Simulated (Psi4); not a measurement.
# CH2FO (SMILES [O]CF) at U-wB97M-V/6-31G(d) (spherical functions, sweep point 4)

What is the energy change on altering one bond length of CH2FO at U-wB97M-V/6-31G* (spherical functions, sweep point 4)? 

Program for the calculation: Psi4 1.11.

## 1. The structure to begin with

CH2FO: 5 atoms, total charge 0, spin state doublet. SMILES: `[O]CF`. The shape is that of a PBE0-D4/def2-TZVP optimisation.

Bond lengths: O1–C2 1.303 Å, C2–F3 1.376 Å, C2–H4 1.109 Å, C2–H5 1.109 Å. Angles: O1–C2–F3 115.4°, O1–C2–H4 109.4°, O1–C2–H5 109.4°, F3–C2–H4 107.5°, F3–C2–H5 107.5°, H4–C2–H5 107.3°.

## 2. The energy at U-wB97M-V/6-31G(d) (spherical functions, sweep point 4)

calc.inp

```
memory 1600 MB

molecule m {
  0 2
  O     -1.122700     0.202700     0.610000
  C     -0.009600    -0.012300    -0.033000
  F      1.105500    -0.174700     0.757200
  H     -0.112900    -0.924800    -0.655200
  H      0.189500     0.835500    -0.720300
  units angstrom
  symmetry c1
}

set reference uks
set puream true
set scf_type pk
set dft_radial_points 99
set dft_spherical_points 590
set maxiter 150

energy_value = energy('wb97m-v/6-31G*')
print_variables()
```

Launch:

```
$ psi4 -i calc.inp -o calc.out -n 1
```

calc.out:

```text
[...]
  Running in c1 symmetry.
[...]
  Nuclear repulsion =   72.124732316924849
[...]
  Multiplicity = 2
[...]
  Nalpha       = 13
  Nbeta        = 12
[...]
    Number of basis functions: 46
[...]
   @UKS iter   1:  -214.10254615200071   -4.62328e-01   1.03628e-02 ADIIS/DIIS
[...]
   @UKS iter  10:  -214.22113241302429   -2.55990e-08   7.82381e-07 DIIS
[...]
   @S^2 Observed:                7.535349274E-01
[...]
    Orbital Energies [Eh]
    ---------------------
    Alpha Occupied:
       1A    -24.898091     2A    -19.421755     3A    -10.489348
       4A     -1.333939     5A     -1.195228     6A     -0.795110
       7A     -0.656342     8A     -0.634931     9A     -0.603354
      10A     -0.509177    11A     -0.486689    12A     -0.444603
      13A     -0.423131
    Alpha Virtual:
      14A      0.187807    15A      0.235978    16A      0.254264
      17A      0.312728    18A      0.597323    19A      0.643936
      20A      0.685494    21A      0.861182    22A      0.873189
      23A      0.942640    24A      1.014268    25A      1.035087
[...]
  @UKS Final Energy:  -214.22113241302429
   => Energetics <=
    Nuclear Repulsion Energy =             72.1247323169248489
    One-Electron Energy =                -438.1555851671381561
    Two-Electron Energy =                 169.9212871175525947
    DFT Exchange-Correlation Energy =     -18.2148596336502706
    Empirical Dispersion Energy =           0.0000000000000000
    VV10 Nonlocal Energy =                  0.1032929532866927
    Total Energy =                       -214.2211324130242929
[...]
 Multipole Moments:
 ------------------------------------------------------------------------------------
     Multipole            Electronic (a.u.)      Nuclear  (a.u.)        Total (a.u.)
 ------------------------------------------------------------------------------------
 L = 1.  Multiply by 2.5417464519 to convert [e a0] to [Debye]
 Dipole X            :          1.0660238           -1.0339204            0.0321034
 Dipole Y            :         -0.1228375            0.0880700           -0.0347675
 Dipole Z            :          1.6364058           -2.4280916           -0.7916859
 Magnitude           :                                                    0.7930989
[...]
```

Run time: 45 s. Hardware: 1 thread of AMD EPYC 9R14 (Zen 4), shared host; peak memory 1.1 GiB.

## 3. The distorted shape, same level

job.in

```
memory 1600 MB

molecule {
  0 2
  O     -1.345325     0.245701     0.738603
  C     -0.009600    -0.012300    -0.033000
  F      1.105500    -0.174700     0.757200
  H     -0.112900    -0.924800    -0.655200
  H      0.189500     0.835500    -0.720300
  symmetry c1
}

set basis 6-31G*
set reference uks
set puream true
set scf_type pk
set dft_radial_points 99
set dft_spherical_points 590
set maxiter 150

e = energy('wb97m-v')
print_variables()
```

Launch:

```
$ psi4 job.in job.out -n 1
```

job.out:

```text
[...]
  Running in c1 symmetry.
[...]
  Nuclear repulsion =   66.934803206343460
[...]
  Multiplicity = 2
[...]
  Nalpha       = 13
  Nbeta        = 12
[...]
    Number of basis functions: 46
[...]
   @UKS iter   1:  -214.05618159306422   -7.84719e-01   1.02721e-02 DIIS/ADIIS
[...]
   @UKS iter  10:  -214.19250396780203   -4.28820e-08   9.23297e-07 DIIS
[...]
   @S^2 Observed:                7.538971326E-01
[...]
    Orbital Energies [Eh]
    ---------------------
    Alpha Occupied:
       1A    -24.918680     2A    -19.429597     3A    -10.502187
       4A     -1.342898     5A     -1.115651     6A     -0.809625
       7A     -0.628816     8A     -0.623119     9A     -0.585077
      10A     -0.509651    11A     -0.479788    12A     -0.446008
      13A     -0.439750
    Alpha Virtual:
      14A      0.174903    15A      0.190910    16A      0.230133
      17A      0.231636    18A      0.582226    19A      0.611310
      20A      0.664452    21A      0.869078    22A      0.875524
      23A      0.963250    24A      1.023579    25A      1.037444
[...]
  @UKS Final Energy:  -214.19250396780203
   => Energetics <=
    Nuclear Repulsion Energy =             66.9348032063434601
    One-Electron Energy =                -427.9104321884005913
    Two-Electron Energy =                 164.7994960180363933
    DFT Exchange-Correlation Energy =     -18.1200874722843324
    Empirical Dispersion Energy =           0.0000000000000000
    VV10 Nonlocal Energy =                  0.1037164685030342
    Total Energy =                       -214.1925039678020255
[...]
 Multipole Moments:
 ------------------------------------------------------------------------------------
     Multipole            Electronic (a.u.)      Nuclear  (a.u.)        Total (a.u.)
 ------------------------------------------------------------------------------------
 L = 1.  Multiply by 2.5417464519 to convert [e a0] to [Debye]
 Dipole X            :          1.1486399           -0.9669544            0.1816854
 Dipole Y            :         -0.1353254            0.0751352           -0.0601902
 Dipole Z            :          1.6829196           -2.4667757           -0.7838561
 Magnitude           :                                                    0.8068846
[...]
```

It took 45 s on 1 thread of AMD EPYC 9R14 (Zen 4), shared host; peak memory 1.1 GiB.

## 4. Outcome

Level: U-wB97M-V/6-31G* (spherical functions, sweep point 4).

| quantity | value |
| --- | --- |
| first shape: total energy | -214.22113 Eh |
| first shape: dipole moment | 2.02 D |
| first shape: HOMO energy (highest over α and β) | -11.39 eV |
| first shape: LUMO energy (lowest over α and β) | -1.67 eV |
| first shape: ⟨S²⟩ | 0.754 |
| distorted shape: total energy | -214.19250 Eh |
| distorted shape: dipole moment | 2.05 D |
| distorted shape: HOMO energy (highest over α and β) | -11.12 eV |
| distorted shape: LUMO energy (lowest over α and β) | -1.24 eV |
| distorted shape: ⟨S²⟩ | 0.754 |
| energy change with the O1–C2 bond stretched from 1.303 to 1.564 Å | 0.779 eV |

**Reading.** With the O1–C2 bond stretched from 1.303 to 1.564 Å the energy rises by 0.78 eV (18.0 kcal/mol). The first shape isn't relaxed at this level, so the change isn't measured from a minimum.
